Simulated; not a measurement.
C4H5F can be A, `C=C1CC1F`, or B, `C=C=C(C)F`.

Isolated molecules relaxed with PBE0-D4/def2-TZVP; ΔE leaves out vibrations. CCSD(T)/CBS is the MP2 limit (def2-TZVPP, def2-QZVPP) plus CCSD(T) − MP2 in def2-TZVPP, frozen cores. Functionals use def2-TZVPP. B3LYP here is the variant with VWN-RPA as its local correlation; programs differ in this.

Which is lower in electronic energy at CCSD(T)/CBS, and by how much? (Best estimate.)

Computed: B, by 37.2 kJ/mol.

Give E(B) − E(A) in kJ/mol with CCSD/def2-TZVPP, HF/def2-TZVPP, PBE-D4, PBE0-D4, r2SCAN-D4, B3LYP-D4, B2PLYP. (Estimate.)

Computed: CCSD/def2-TZVPP -36.0, HF/def2-TZVPP -40.5, PBE-D4 -34.6, PBE0-D4 -26.3, r2SCAN-D4 -36.5, B3LYP-D4 -45.4, B2PLYP -42.0. None reverses the order clearly.

Does the order hold for the free energy at 298.15 K (harmonic terms from PBE0-D4)? (Best estimate.)

The calculation gave: Yes: G(B) − G(A) = -42.0 kJ/mol.

Largest T1 diagnostic: 0.012.

From BLYP to BHLYP (50 % exact exchange), in def2-TZVPP and without D4, E(B) − E(A) moves by +16.4 kJ/mol. Leaving LDA and LC-ωPBE aside and taking each functional with its dispersion term where it has one, the values, not all of them listed here, spread over 30.5 kJ/mol, from BLYP-D4 to PBE-QIDH. LDA lies +10.4 kJ/mol from PBE without D4.

Wall-clock times of runs on species here (10 atoms): BLYP-D4/def2-TZVPP single point (2 runs), 2.6 to 3.5 s each; PBE0-D4/def2-TZVP vibrational analysis (2 runs), 2.9 to 4.7 min each. They ran on 2 threads of Arm Neoverse V1 or Intel Xeon Platinum 8259CL. The hosts were shared, so the times are rough. The program was a development build.
